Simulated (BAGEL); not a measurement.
**SiCl (SMILES [Si]Cl) at FCI/STO-3G (density fitting with cc-pvqz-jkfit)**

What is the vertical doublet–quartet gap of SiCl at FCI/STO-3G (density fitting with cc-pvqz-jkfit)? 

Program for the calculation: BAGEL 1.2.2.

6 further runs of the same task are left out: 2 that didn't finish, 4 set aside as unsound or not needed.

## Step 1: The structure to begin with

SiCl has 2 atoms, charge 0, and is taken as a doublet. As SMILES, `[Si]Cl`. The coordinates come from a PBE0-D4/def2-TZVP relaxation.

Bond lengths: Si1–Cl2 2.067 Å.

## Step 2: The energy at FCI/STO-3G (density fitting with cc-pvqz-jkfit)

Input file input.json:

```json
{ "bagel" : [

{
  "title" : "molecule",
  "basis" : "sto-3g",
  "df_basis" : "cc-pvqz-jkfit",
  "angstrom" : true,
  "geometry" : [
    { "atom" : "Si", "xyz" : [    0.881810,   -0.293660,    0.452120 ] },
    { "atom" : "Cl", "xyz" : [   -0.881810,    0.293660,   -0.452120 ] }
  ]
},
{ "title" : "hf", "charge" : 1 },
{ "title" : "fci", "nstate" : 1, "ncore" : 10, "nspin" : 1 }

]}
```

Command:

```sh
$ BAGEL_NUM_THREADS=1 BAGEL input.json > input.out
```

Log:

```text
* using 1 threads per process

  ===============================================================
  ===============================================================

  *** Geometry ***

  { "atom" : "Si", "xyz" : [      1.666379,     -0.554937,      0.854383 ] },
  { "atom" : "Cl", "xyz" : [     -1.666379,      0.554937,     -0.854383 ] },

  Number of auxiliary basis functions:      296

  Since a DF basis is specified, we compute 2- and 3-index integrals:
    o Being stored without compression. Storage requirement is 0.001 GB

  Number of basis functions:       18
  Number of electrons      :       31

    * METHOD: MOLECULE                             0.06

  *** RHF ***

  === Nuclear Repulsion ===
    60.9276139950

      * DIIS with orbital gradients will be used.

  === RHF iteration (sto-3g) ===
      0       -739.91432829          0.01908907           0.01
      1       -739.97871324          0.00769102           0.01
      2       -739.98664753          0.00068542           0.01
      3       -739.98679480          0.00027148           0.01
      4       -739.98682291          0.00003247           0.01
      5       -739.98682321          0.00000391           0.01
      6       -739.98682321          0.00000015           0.01
      7       -739.98682321          0.00000000           0.01
    * SCF iteration converged.

    * Permanent dipole moment:
           (   -2.039085,     0.679055,    -1.045476) a.u.

    * METHOD: HF                                   0.10

  ---------------------------
        FCI calculation
  ---------------------------

  Performs exactly the same way as Knowles & Handy 1984 CPL

  o alpha-beta strings
      length:            84
  o size of the space
      determinant space:  1568
      spin-adapted space: 1008

  o single displacement lists (alpha)
      length:           504
  o single displacement lists (beta)
      length:          1120

     guess   0:   closed 11111...             open .....1..

  === FCI iteration ===

      0  0      -740.14609642     5.94e-03      0.00
      1  0      -740.18535808     3.04e-03      0.00
      2  0      -740.19396244     1.31e-03      0.00
      3  0      -740.19507461     4.74e-04      0.00
      4  0      -740.19523080     1.81e-04      0.00
      5  0      -740.19525388     6.77e-05      0.00
      6  0      -740.19525827     2.83e-05      0.00
      7  0      -740.19525882     1.19e-05      0.00
      8  0      -740.19525892     3.62e-06      0.00
      9  0      -740.19525893     1.27e-06      0.00
     10  0      -740.19525893     3.81e-07      0.00
     11  0      -740.19525893     1.30e-07      0.00
     12  0      -740.19525893     4.76e-08      0.00
     13  0      -740.19525893     2.23e-08      0.00
     14  0      -740.19525893     9.87e-09      0.00
     15  0      -740.19525893     4.02e-09      0.00
     16  0      -740.19525893     1.53e-09      0.00
     17  0      -740.19525893     5.80e-10      0.00
     18  0      -740.19525893     1.80e-10      0.00
     19  0 *    -740.19525893     6.53e-11      0.00

     * ci vector, state   0, <S^2> = 0.7500
       22222a..     0.9738897978
       2.222a2.     0.0760737633
       2222.a.2     0.0719399003
       2222ba.a     0.0650975303
       222a22..    -0.0647614264
       2222aa.b    -0.0642398347
       2a22ba2.    -0.0633289048
       2b22aa2.    -0.0612883957
       2222.a2.     0.0599421536

    * METHOD: FCI                                  0.02

  ===============================================================
```

It took 2.1 s on 1 thread of Intel Xeon 6975P-C (Granite Rapids), shared host; peak memory 0.14 GiB.

## Step 3: The quartet

Input file input.json:

```json
{ "bagel": [

{
  "title": "molecule",
  "basis": "sto-3g",
  "df_basis": "cc-pvqz-jkfit",
  "angstrom": true,
  "geometry": [
    { "atom": "Si", "xyz": [    0.881810,   -0.293660,    0.452120 ] },
    { "atom": "Cl", "xyz": [   -0.881810,    0.293660,   -0.452120 ] }
  ]
},
{
  "title": "hf",
  "charge": 1
},
{
  "title": "fci",
  "nstate": 1,
  "ncore": 10,
  "nspin": 3
}

]}
```

Command:

```sh
$ BAGEL_NUM_THREADS=1 BAGEL input.json > input.out
```

Log:

```text
* using 1 threads per process

  ===============================================================
  ===============================================================

  *** Geometry ***

  { "atom" : "Si", "xyz" : [      1.666379,     -0.554937,      0.854383 ] },
  { "atom" : "Cl", "xyz" : [     -1.666379,      0.554937,     -0.854383 ] },

  Number of auxiliary basis functions:      296

  Since a DF basis is specified, we compute 2- and 3-index integrals:
    o Being stored without compression. Storage requirement is 0.001 GB

  Number of basis functions:       18
  Number of electrons      :       31

    * METHOD: MOLECULE                             0.06

  *** RHF ***

  === Nuclear Repulsion ===
    60.9276139950

      * DIIS with orbital gradients will be used.

  === RHF iteration (sto-3g) ===
      0       -739.91432829          0.01908907           0.00
      1       -739.97871324          0.00769102           0.00
      2       -739.98664753          0.00068542           0.00
      3       -739.98679480          0.00027148           0.00
      4       -739.98682291          0.00003247           0.00
      5       -739.98682321          0.00000391           0.00
      6       -739.98682321          0.00000015           0.00
      7       -739.98682321          0.00000000           0.00
    * SCF iteration converged.

    * Permanent dipole moment:
           (   -2.039085,     0.679055,    -1.045476) a.u.

    * METHOD: HF                                   0.08

  ---------------------------
        FCI calculation
  ---------------------------

  Performs exactly the same way as Knowles & Handy 1984 CPL

  o alpha-beta strings
      length:            78
  o size of the space
      determinant space:  560
      spin-adapted space: 504

  o single displacement lists (alpha)
      length:           112
  o single displacement lists (beta)
      length:          1400

     guess   0:   closed 1111....             open ....111.

  === FCI iteration ===

      0  0      -739.95947433     1.27e-02      0.00
      1  0      -740.05961141     6.51e-03      0.00
      2  0      -740.07483351     3.02e-03      0.00
      3  0      -740.07751986     1.39e-03      0.00
      4  0      -740.07807682     6.03e-04      0.00
      5  0      -740.07816033     2.04e-04      0.00
      6  0      -740.07816925     7.67e-05      0.00
      7  0      -740.07817054     3.07e-05      0.00
      8  0      -740.07817075     1.09e-05      0.00
      9  0      -740.07817078     3.61e-06      0.00
     10  0      -740.07817078     1.42e-06      0.00
     11  0      -740.07817078     4.48e-07      0.00
     12  0      -740.07817078     1.12e-07      0.00
     13  0      -740.07817078     3.80e-08      0.00
     14  0      -740.07817078     9.62e-09      0.00
     15  0      -740.07817078     2.50e-09      0.00
     16  0      -740.07817078     6.67e-10      0.00
     17  0      -740.07817078     2.68e-10      0.00
     18  0 *    -740.07817078     8.76e-11      0.00

     * ci vector, state   0, <S^2> = 3.7500
       2222aaa.    -0.8702308720
       2a222aa.     0.4468337447
       222aa2a.    -0.0956014380
       22a2aa2.    -0.0956014380
       2a22aaab    -0.0668467408
       2a22baaa     0.0560790644
       2b22aaaa     0.0539047048

    * METHOD: FCI                                  0.01

  ===============================================================
```

Wall time 2.4 s (1 thread of Intel Xeon 6975P-C (Granite Rapids), shared host); peak memory 0.14 GiB.

## Step 4: Outcome

At FCI/STO-3G (density fitting with cc-pvqz-jkfit), 10 core orbitals frozen:

```
                                        quantity          value
                           doublet: total energy  -740.19526 Eh
                           quartet: total energy  -740.07817 Eh
vertical energy of the quartet above the doublet       3.186 eV
```

What this shows: At this shape the quartet lies 3.19 eV (73 kcal/mol) above the doublet. In a minimal basis such a difference can be off by several eV, whatever the method.
